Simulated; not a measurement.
A first try at a composite energy at a relaxed geometry of CH₃FO, SMILES OCF, using the DFT code, driven from Python.

`ch3fo.xyz`
```text
6

O    -0.53100   -0.86010   -0.49150
C     0.31160    0.00630    0.20210
F    -0.22200    1.26240    0.08590
H    -1.17870   -0.17810   -0.82400
H     1.30830   -0.02900   -0.27210
H     0.35390   -0.26550    1.25350
```

Script `ch3fo_composite.py`:
```python
import dft as az
import numpy as np

mol = az.Crystal.molecule_from_extxyz("ch3fo.xyz")

model = (
    mol.calculation()
    .basis(gaussian="def2-SVP")
    .functional("B3LYP")
)
symbols = [site.symbol for site in mol.cartesian_sites]
start = np.array([site.position_ang for site in mol.cartesian_sites], dtype=float)
data = model.relax(force_tolerance=0.01, max_steps=30).run(threads=1, backend="cpu").report
end = np.array(data["positions_ang"])
print("final positions (A) and the move of each atom")
for symbol, xyz, old in zip(symbols, end, start):
    print(f"{symbol:2s} {xyz[0]:10.5f} {xyz[1]:10.5f} {xyz[2]:10.5f}   {np.linalg.norm(xyz - old):7.4f}")

minimum = az.Crystal.molecule()
for symbol, place in zip(symbols, end):
    minimum = minimum.atom(symbol, place.tolist())
at_minimum = minimum.calculation()
level = lambda method, basis: at_minimum.basis(gaussian=basis).correlation(method).run(outdir="tmp", threads=1, backend="cpu").report
small, large, cluster = level("mp2", "cc-pVDZ"), level("mp2", "cc-pVTZ"), level("ccsd_t", "cc-pVDZ")
corr = lambda each: (each["free_energy_ev"] - each["reference_energy_ev"]) / 27.211386246
mp2_limit = (27 * corr(large) - 8 * corr(small)) / 19
pieces = {"HF / cc-pVTZ": large["reference_energy_ev"] / 27.211386246, "MP2 correlation, DZ-TZ limit": mp2_limit, "CCSD(T) - MP2 / cc-pVDZ": corr(cluster) - corr(small)}
for name, value in pieces.items():
    print(f"{name:32s} {value:14.6f} Ha")
print(f"{'sum':32s} {sum(pieces.values()):14.6f} Ha")
print("T1 diagnostic", round(cluster["correlation"]["coupled_cluster"]["t1_diagnostic"], 4))
```

```console
$ python ch3fo_composite.py
final positions (A) and the move of each atom
O    -0.78895   -0.71058   -0.24946    0.3840
C     0.24618    0.05265    0.22960    0.0848
F    -0.10151    1.38578    0.31679    0.2882
H    -0.94172   -0.48458   -1.17789    0.5247
H     1.15086    0.00381   -0.40939    0.2114
H     0.47724   -0.31108    1.24424    0.1318
Traceback (most recent call last):
  File "ch3fo_composite.py", line 24, in <module>
    small, large, cluster = level("mp2", "cc-pVDZ"), level("mp2", "cc-pVTZ"), level("ccsd_t", "cc-pVDZ")
                            ~~~~~^^^^^^^^^^^^^^^^^^
  File "ch3fo_composite.py", line 23, in <lambda>
    level = lambda method, basis: at_minimum.basis(gaussian=basis).correlation(method).run(outdir="tmp", threads=1, backend="cpu").report
                                  ~~~~~~~~~~~~~~~~~~~~~~~~~~~~~~~~~~~~~~~~~~~~~~~~~~~~~~~~^^^^^^^^^^^^^^^^^^^^^^^^^^^^^^^^^^^^^^^^
TypeError: Calculation.run() got an unexpected keyword argument 'outdir'
```

What is wrong, and how is it mended?

The fault: run() has no such keyword. The cap on steps that the faulty run carried goes too. The correction:

The script, `ch3fo_composite.py`:
```python
import dft as az
import numpy as np

mol = az.Crystal.molecule_from_extxyz("ch3fo.xyz")

model = (
    mol.calculation()
    .basis(gaussian="def2-SVP")
    .functional("B3LYP")
)
symbols = [site.symbol for site in mol.cartesian_sites]
start = np.array([site.position_ang for site in mol.cartesian_sites], dtype=float)
data = model.relax(force_tolerance=0.01).run(threads=1, backend="cpu").report
end = np.array(data["positions_ang"])
print("final positions (A) and the move of each atom")
for symbol, xyz, old in zip(symbols, end, start):
    print(f"{symbol:2s} {xyz[0]:10.5f} {xyz[1]:10.5f} {xyz[2]:10.5f}   {np.linalg.norm(xyz - old):7.4f}")

minimum = az.Crystal.molecule()
for symbol, place in zip(symbols, end):
    minimum = minimum.atom(symbol, place.tolist())
at_minimum = minimum.calculation()
level = lambda method, basis: at_minimum.basis(gaussian=basis).correlation(method).run(threads=1, backend="cpu").report
small, large, cluster = level("mp2", "cc-pVDZ"), level("mp2", "cc-pVTZ"), level("ccsd_t", "cc-pVDZ")
corr = lambda each: (each["free_energy_ev"] - each["reference_energy_ev"]) / 27.211386246
mp2_limit = (27 * corr(large) - 8 * corr(small)) / 19
pieces = {"HF / cc-pVTZ": large["reference_energy_ev"] / 27.211386246, "MP2 correlation, DZ-TZ limit": mp2_limit, "CCSD(T) - MP2 / cc-pVDZ": corr(cluster) - corr(small)}
for name, value in pieces.items():
    print(f"{name:32s} {value:14.6f} Ha")
print(f"{'sum':32s} {sum(pieces.values()):14.6f} Ha")
print("T1 diagnostic", round(cluster["correlation"]["coupled_cluster"]["t1_diagnostic"], 4))
```

The mended script runs so:

```console
$ python ch3fo_composite.py
final positions (A) and the move of each atom
O    -0.78895   -0.71058   -0.24946    0.3840
C     0.24618    0.05265    0.22960    0.0848
F    -0.10151    1.38578    0.31679    0.2882
H    -0.94172   -0.48458   -1.17789    0.5247
H     1.15086    0.00381   -0.40939    0.2114
H     0.47724   -0.31108    1.24424    0.1318
HF / cc-pVTZ                        -213.991969 Ha
MP2 correlation, DZ-TZ limit          -0.731253 Ha
CCSD(T) - MP2 / cc-pVDZ               -0.032537 Ha
sum                                 -214.755758 Ha
T1 diagnostic 0.0105
```

Total energies depend on the basis set; only differences at equal settings carry meaning. The sum leaves out core correlation, relativity, the Hartree-Fock basis error and zero-point energy; a DZ-TZ extrapolation is rough. b3lyp holds the VWN-RPA fit, as in Gaussian; the form of ORCA and Turbomole is b3lyp5. Inner cores stay frozen, so this is valence correlation. Finished in 23 s on 1 thread of Arm Neoverse V1 (shared host), peak memory 0.26 GiB.
